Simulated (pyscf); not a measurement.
PySCF, gas phase, ωB97X-D3(BJ)/def2-SVP geometries. MP2 and CC: frozen core, UHF for open shells. ΔMP2 is the change of the MP2 total energy from the triple- to the quadruple-zeta basis.

SMILES: [CH]CB(O)O
```xyz
10

C     -1.4376    -0.0294     1.9051
C     -1.1714    -1.0518     0.9474
B      0.0518    -0.2142     0.2182
O     -0.0655     1.1006    -0.0821
O      1.1441    -0.9388    -0.1285
H     -1.0139    -0.3474     2.8854
H     -0.8319    -2.0670     1.2127
H     -1.8364    -1.0502     0.0599
H     -0.8413     1.4461     0.3978
H      1.7961    -0.3942    -0.5888
```
Charge 0, spin multiplicity 1.

Problem. What is the homolytic dissociation enthalpy (298 K, CCSD(T)/def2-TZVPP + ΔMP2(QZVPP)) of the B–C bond of :HC–CH₂–B(OH)–OH [singlet], to •HC=CH₂ + [HO–B–OH]•?

Solution. B–C to •HC=CH₂ + [HO–B–OH]•: 191.9 kJ/mol. The boryl radical is drawn with the spin on B. In the vinyl radical a C=C bond has formed, so the spin is drawn on the former carbene carbon, not at the cut bond; how far it spreads was not checked. :HC–CH₂–B(OH)–OH [singlet] lies 286.6 kJ/mol over its isomer H₂C=CH–B(OH)–OH (electronic energy, ωB97M-D3(BJ)/def2-TZVP). Other isomers of •HC=CH₂, [HO–B–OH]• were not searched in full and may lie lower. The CCSD(T) − MP2 part came from the unnamed code, without density fitting, on the same reference. A UHF reference is spin-contaminated (<S²> up to 0.96), which harms MP2 most.
